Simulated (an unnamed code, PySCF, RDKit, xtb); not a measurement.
# Which structure has the formula LiSiH2O+?, part 2 of 2

Task: start from the formula LiSiH2O+ (charge +1), draw up candidate structures, narrow them down in stages, and characterise the one that lies lowest at 298.15 K.

xtb, the unnamed code and PySCF; isolated molecules.

### 13 Frequencies after a tight-binding relaxation (GFN2-xTB)

start.xyz

```xyz
5
c682
Li     0.229364     0.483730     0.243051
O     -1.159341    -0.577010     0.610729
Si    -2.350132    -1.483315     0.935633
H      1.556097     1.107215    -1.260781
H      1.129871     0.617081    -1.632584
```

Command:

```sh
$ xtb start.xyz --gfn 2 --ohess tight --chrg 1
```

The program printed, cut to the lines that bear on the results:

```text
* xtb version 6.7.1
[...]
          :  # basis functions                  20          :
[...]
          :  # electrons                        12          :
[...]
          :  Hamiltonian                  GFN2-xTB          :
[...]
          :  net charge                          1          :
          :  unpaired electrons                  0          :
[...]
   *** convergence criteria satisfied after 13 iterations ***
[...]
   *** GEOMETRY OPTIMIZATION CONVERGED AFTER 35 ITERATIONS ***
[...]
   *** convergence criteria satisfied after 3 iterations ***
[...]
         ::                     SUMMARY                     ::
         :::::::::::::::::::::::::::::::::::::::::::::::::::::
         :: total energy              -6.763123351657 Eh    ::
         :: gradient norm              0.000097534537 Eh/a0 ::
         :: HOMO-LUMO gap              4.747337709812 eV    ::
         ::.................................................::
         :: SCC energy                -6.829791179216 Eh    ::
         :: -> isotropic ES            0.126060658243 Eh    ::
         :: -> anisotropic ES          0.001725124543 Eh    ::
         :: -> anisotropic XC         -0.002032434680 Eh    ::
         :: -> dispersion             -0.001363218772 Eh    ::
         :: repulsion energy           0.066667827560 Eh    ::
         :: add. restraining           0.000000000000 Eh    ::
         :: total charge               1.000000000000 e     ::
         :::::::::::::::::::::::::::::::::::::::::::::::::::::
[...]
         6        2.0000           -0.6174422             -16.8015 (HOMO)
         7                         -0.4429807             -12.0541 (LUMO)
[...]
     #   Z          covCN         q      C6AA      α(0)
     1   3 Li       1.015     0.609    32.823    17.435
     2   8 O        1.433    -0.394    20.957     6.168
     3  14 Si       0.944     0.637   209.781    31.471
     4   1 H        0.622     0.114     1.940     2.258
     5   1 H        0.802     0.034     2.573     2.520
[...]
          | TOTAL ENERGY               -6.763123351658 Eh   |
          | TOTAL ENTHALPY             -6.741326663261 Eh   |
          | TOTAL FREE ENERGY          -6.776343544258 Eh   |
          | GRADIENT NORM               0.000097526712 Eh/α |
[...]
```

### 14 Electronic excitations (TD-B3LYP/def2-SVPD)

An in-house driver calls PySCF's response routines at TD-B3LYP/def2-SVPD; it has no typed input.

The program printed:

```text
coarse grid: 5024 points
cycle   1  E = -372.8809926467  dE =  2.119e-01  |g| = 9.800e-01  |ddm| = 1.780e+00
cycle   2  E = -370.5042799251  dE =  2.377e+00  |g| = 3.026e+00  |ddm| = 2.852e+00
cycle   3  E = -373.0853906958  dE = -2.581e+00  |g| = 1.015e-01  |ddm| = 2.294e+00
cycle   4  E = -373.0901901012  dE = -4.799e-03  |g| = 2.656e-02  |ddm| = 3.605e-01
cycle   5  E = -373.0904473951  dE = -2.573e-04  |g| = 6.482e-03  |ddm| = 7.677e-02
cycle   6  E = -373.0904551538  dE = -7.759e-06  |g| = 1.954e-03  |ddm| = 6.861e-03
final grid: 44728 points
cycle   7  E = -373.1381088885  dE = -6.234e-05  |g| = 1.519e-03  |ddm| = 3.224e-02
cycle   8  E = -373.1381088310  dE =  5.749e-08  |g| = 1.931e-03  |ddm| = 4.620e-03
cycle   9  E = -373.1381094975  dE = -6.664e-07  |g| = 9.344e-04  |ddm| = 2.149e-03
cycle  10  E = -373.1381096656  dE = -1.681e-07  |g| = 7.034e-05  |ddm| = 6.377e-04
cycle  11  E = -373.1381096669  dE = -1.322e-09  |g| = 1.191e-05  |ddm| = 1.487e-04
cycle  12  E = -373.1381096669  dE = -4.849e-11  |g| = 2.397e-06  |ddm| = 2.190e-05
converged SCF energy = -373.1381096669

Static polarisability (au): isotropic 32.359, principal 28.643 29.978 38.457

Singlet excitations
state   eV       nm        f      main configurations
  1   6.3533    195.1   0.00017   H-2->L 0.45, H-1->L+1 0.45
  2   6.4100    193.4   0.11245   H->L 0.95
  3   6.4128    193.3   0.11280   H->L+1 0.95
  4   6.5329    189.8   0.00003   H-2->L+1 0.45, H-1->L 0.45
  5   6.5330    189.8   0.00003   H-1->L+1 0.45, H-2->L 0.45
  6   8.0990    153.1   0.01080   H->L+2 0.39, H-2->L+1 0.21, H-1->L 0.21
  7   8.3684    148.2   0.09076   H->L+2 0.59, H->L+3 0.12, H-1->L 0.11
  8   8.9672    138.3   0.21047   H->L+3 0.48, H-1->L+2 0.38

Triplet excitations (Tamm-Dancoff, eV): 4.3844 4.3853 5.6212
```

The roots found:

```tsv
excited state	energy (eV)	strength
1	6.353	0.0002
2	6.410	0.1124
3	6.413	0.1128
4	6.533	0.0000
5	6.533	0.0000
6	8.099	0.0108
7	8.368	0.0908
8	8.967	0.2105
```

### 15 NMR shieldings (GIAO PBE0/pcSseg-1)

An in-house driver calls PySCF's response routines at GIAO PBE0/pcSseg-1; it has no typed input.

The program printed:

```text
coarse grid: 5024 points
cycle   1  E = -372.8012208696  dE =  1.830e-01  |g| = 9.650e-01  |ddm| = 1.664e+00
cycle   2  E = -371.0164475975  dE =  1.785e+00  |g| = 2.768e+00  |ddm| = 2.003e+00
cycle   3  E = -372.9865521303  dE = -1.970e+00  |g| = 1.172e-01  |ddm| = 1.653e+00
cycle   4  E = -372.9914308754  dE = -4.879e-03  |g| = 2.192e-02  |ddm| = 1.944e-01
cycle   5  E = -372.9915739172  dE = -1.430e-04  |g| = 4.166e-03  |ddm| = 2.997e-02
cycle   6  E = -372.9915767580  dE = -2.841e-06  |g| = 9.585e-04  |ddm| = 2.550e-03
final grid: 44728 points
cycle   7  E = -373.0080362349  dE = -5.651e-05  |g| = 4.829e-03  |ddm| = 1.256e-02
cycle   8  E = -373.0080213282  dE =  1.491e-05  |g| = 1.004e-02  |ddm| = 7.778e-03
cycle   9  E = -373.0080405204  dE = -1.919e-05  |g| = 5.244e-04  |ddm| = 5.146e-03
cycle  10  E = -373.0080405614  dE = -4.092e-08  |g| = 7.321e-05  |ddm| = 3.319e-04
cycle  11  E = -373.0080405620  dE = -6.794e-10  |g| = 8.206e-06  |ddm| = 6.666e-05
converged SCF energy = -373.0080405620

GIAO shielding tensors (ppm)
atom      isotropic    diamagn.    paramagn.     s11        s22        s33       span
  0 Li      93.520      98.592      -5.072     87.554     88.787    104.218     16.664
  1 O      -42.182     395.440    -437.621   -271.577   -271.069    416.101    687.678
  2 Si     319.779     876.248    -556.469     41.176     42.201    875.960    834.784
  3 H       26.388      25.827       0.561     25.273     25.598     28.293      3.020
  4 H       26.218      26.514      -0.296     24.950     26.745     26.960      2.010
```

Isotropic shieldings (absolute, not shifts):

```tsv
atoms	shielding (ppm)
Li1	93.5
O2	-42.2
Si3	319.8
H4	26.39
H5	26.22
```

### 16 One electron fewer at the same geometry (PBE0/def2-TZVPD)

input.yaml

```yaml
basis:
  gaussian:
    orbitals: def2-TZVPD
crystal:
  periodic: [false, false, false]
  atoms:
    - {symbol: Li, position_ang: [0.229364, 0.483730, 0.243051]}
    - {symbol: O, position_ang: [-1.159341, -0.577010, 0.610729]}
    - {symbol: Si, position_ang: [-2.350132, -1.483315, 0.935633]}
    - {symbol: H, position_ang: [1.556097, 1.107215, -1.260781]}
    - {symbol: H, position_ang: [1.129871, 0.617081, -1.632584]}
magnetization:
  spin_polarized: true
  initial_magnetization: 1
total_charge: 2
hamiltonian:
  xc: pbe0
```

Command:

```sh
$ dft run input.yaml --threads 1 --pin off --max-ram 2610MiB --events-out events.jsonl --progress --plain --runs-dir runs
```

The program printed:

```text
Warning: RAYON_NUM_THREADS=1 ignored (pool sized by the plan → 1); use --threads N
[... 2 set-up lines as earlier in the session ...]
  parameter a = 0.25
  parameter kappa = 0.804
  parameter beta = 0.06672455060314922
  exchange = (1 - a)*pbe_x(kappa = kappa, mu = beta*pi^2/3) + a*exact_x
  correlation = pbe_c(beta = beta)
747 factors; their error is unknown
mean field evaluation 1: about -10097.4249 eV, gradient 1.0e2 eV
mean field evaluation 2: about -9878.4449 eV, gradient 1.6e2 eV
mean field evaluation 4: about -10134.9042 eV, gradient 8.0e0 eV
mean field evaluation 8: about -10135.1694 eV, gradient 7.6e-2 eV
mean field evaluation 16: about -10135.1793 eV, gradient 7.0e-4 eV
mean field evaluation 32: about -10135.0962 eV, gradient 4.1e0 eV
mean field -10135.17928909 eV, -372.4609690027 hartree, gradient 3.3e-5 eV, S^2 0.756360; 6 other end points of the search recorded, 0 dependent functions left out
reference -10135.17932533 eV, -372.4609703346 hartree; 13, 12 occupied and 105, 106 virtual orbitals, 747 factors
Total energy: -10135.17932533 eV, -372.4609703346 hartree
```

It took 20 s on 1 thread of AMD EPYC (Zen 3), shared host; peak memory 0.34 GiB.

Difference from the parent: 16.72 eV.

### 17 One electron more at the same geometry (PBE0/def2-TZVPD)

input.yaml: that of step 16 with these lines changed.

```diff
@@ -1,4 +1 @@
-basis:
-  gaussian:
-    orbitals: def2-TZVPD
 crystal:
@@ -11,7 +8,6 @@
     - {symbol: H, position_ang: [1.129871, 0.617081, -1.632584]}
-magnetization:
-  spin_polarized: true
-  initial_magnetization: 1
-total_charge: 2
-hamiltonian:
-  xc: pbe0
+basis:
+  gaussian: {orbitals: def2-TZVPD}
+hamiltonian: {xc: pbe0}
+scf: {lower_state_search: off}
+magnetization: {spin_polarized: true, initial_magnetization: 1}
```

Command:

```sh
$ dft run input.yaml --threads 1 --pin off --max-ram 2610MiB --events-out events.jsonl --progress --plain --runs-dir runs
```

The program printed, cut to the lines that bear on the results:

```text
Warning: RAYON_NUM_THREADS=1 ignored (pool sized by the plan → 1); use --threads N
[... 2 set-up lines as earlier in the session ...]
[...]
747 factors; their error is unknown
[...]
mean field -10156.42562244 eV, -373.2417573520 hartree, gradient 1.3e-6 eV, S^2 0.756307; 0 other end points of the search recorded, 0 dependent functions left out
reference -10156.42567958 eV, -373.2417594521 hartree; 14, 13 occupied and 104, 105 virtual orbitals, 747 factors
Total energy: -10156.42567958 eV, -373.2417594521 hartree
Checks for a lower state left out: stability, starts, cluster_reference, orbital_swaps, neighbouring_geometries, increment
```

It took 13 s on 1 thread of AMD EPYC (Zen 3), shared host; peak memory 0.34 GiB.

Parent less the species with the added electron: 4.53 eV.

### 18 The triplet at the same geometry (PBE0/def2-TZVPD)

input.yaml: that of step 17 with these lines changed.

```diff
@@ -11,3 +11,3 @@
 hamiltonian: {xc: pbe0}
-scf: {lower_state_search: off}
-magnetization: {spin_polarized: true, initial_magnetization: 1}
+total_charge: 1
+magnetization: {spin_polarized: true, initial_magnetization: 2}
```

Command:

```sh
$ dft run input.yaml --threads 1 --pin off --max-ram 2610MiB --events-out events.jsonl --progress --plain --runs-dir runs
```

The program printed, cut to the lines that bear on the results:

```text
Warning: RAYON_NUM_THREADS=1 ignored (pool sized by the plan → 1); use --threads N
[... 7 set-up lines as earlier in the session ...]
747 factors; their error is unknown
mean field evaluation 1: about -10125.2319 eV, gradient 8.0e1 eV
mean field evaluation 2: about -9941.2522 eV, gradient 1.5e2 eV
mean field evaluation 4: about -10147.4965 eV, gradient 6.0e0 eV
mean field evaluation 8: about -10147.6478 eV, gradient 1.7e-1 eV
mean field evaluation 16: about -10147.6572 eV, gradient 4.4e-4 eV
mean field evaluation 32: about -10147.6576 eV, gradient 4.3e-3 eV
mean field -10147.65719317 eV, -372.9195235198 hartree, gradient 1.7e-6 eV, S^2 2.005326; 2 other end points of the search recorded, 0 dependent functions left out
reference -10147.65723137 eV, -372.9195249236 hartree; 14, 12 occupied and 104, 106 virtual orbitals, 747 factors
Total energy: -10147.65723137 eV, -372.9195249236 hartree
```

Wall time 68 s (1 thread of AMD EPYC (Zen 3), shared host); peak memory 0.34 GiB.

It lies 4.24 eV above the singlet.

### 19 Stability of the closed-shell solution (PBE0/def2-SVP)

mol.xyz

```xyz
5
H2LiOSi
Li     0.229364     0.483730     0.243051
O     -1.159341    -0.577010     0.610729
Si    -2.350132    -1.483315     0.935633
H      1.556097     1.107215    -1.260781
H      1.129871     0.617081    -1.632584
```

run.py

```python
from pyscf import gto, dft

molecule = gto.M(
    atom='mol.xyz',
    basis='def2-svp',
    charge=1,
    max_memory=1860,
    verbose=3,
)

mf = dft.RKS(molecule)
mf.xc = 'pbe0'
mf = mf.density_fit(auxbasis='def2-universal-jkfit')
mf.max_cycle = 100
mf.grids.level = 3
mf.kernel()
if not mf.converged:
    mf = mf.newton().run(mf.mo_coeff, mf.mo_occ)

etot = mf.e_tot
print('E(%s) = %.9f' % ('PBE0', etot))
mo_i, mo_e, stable_i, stable_e = mf.stability(internal=True, external=True, return_status=True)
print('stable: internal', stable_i, 'external', stable_e)
```

Command:

```sh
$ OMP_NUM_THREADS=1 python run.py
```

The program printed:

```text
converged SCF energy = -372.870623579749
E(PBE0) = -372.870623580
<class 'pyscf.df.df_jk.DFRKS'> wavefunction is stable in the internal stability analysis
<class 'pyscf.df.df_jk.DFRKS'> wavefunction is stable in the real -> complex stability analysis
<class 'pyscf.df.df_jk.DFRKS'> wavefunction is stable in the RHF/RKS -> UHF/UKS stability analysis
stable: internal True external True
```

### 20 Outcome

The summary covers parts 1 to 2.

```
                                                      quantity                                                                   value
                                        lowest structure found                                      [Si][O][Li]1[H][H]1 ‡, singlet, Cs
                                                 next finalist                      [Li][O][SiH2] ‡, singlet, 0.7 kcal/mol higher in G
                     share at equilibrium, among the finalists                                                                  76.5 %
                                                        funnel  22 starts, 9 minima at GFN2-xTB, 7 screening runs, 3 relaxed, 3 ranked
harmonic wavenumbers, lowest and highest (r2SCAN-D4/def2-TZVP)                                                        32 and 4363 cm⁻¹
                           rotational constants, same geometry                                              5.478, 0.1695, 0.1645 cm⁻¹
                                 HOMO energy (PBE0/def2-TZVPD)                                                               -14.02 eV
                                 LUMO energy (PBE0/def2-TZVPD)                                                                -6.65 eV
                               HOMO–LUMO gap (PBE0/def2-TZVPD)                                                                 7.37 eV
                        lowest excitation (TD-B3LYP/def2-SVPD)                                                     6.35 eV (f = 0.000)
           lowest triplet excitation, same level, Tamm-Dancoff                                                                 4.38 eV
                                    vertical ionisation energy                                                                16.72 eV
                vertical recombination energy (electron added)                                                                 4.53 eV
                                 vertical triplet less singlet                                                                +4.24 eV
```

The search ends on `[Si][O][Li]1[H][H]1` ‡. It came from a random start; the drawn patterns missed it. Its margin of 0.7 kcal/mol is inside the likely error of CCSD(T)/def2-TZVPP with harmonic terms (about 2 kcal/mol), so the order of the first two is not settled. The thermal terms turn the order: in electronic energy alone `[Li][O][SiH2]` ‡ is lowest. With modes this soft, harmonic terms can't settle so small a difference. r2SCAN-D4/def2-TZVP, HF/def2-TZVPP and MP2/def2-TZVPP favour the singlet [Li][O][SiH2] ‡. The search is not exhaustive (a finite list of starts, one conformer a finalist), so a lower isomer can't be ruled out. Bonds to the alkali or alkaline-earth atom are largely ionic, and its place along soft bends is ill-defined.

‡ marks the bonded skeleton alone, with all bonds drawn single: no Lewis structure was assigned that passes a check against the bond lengths.
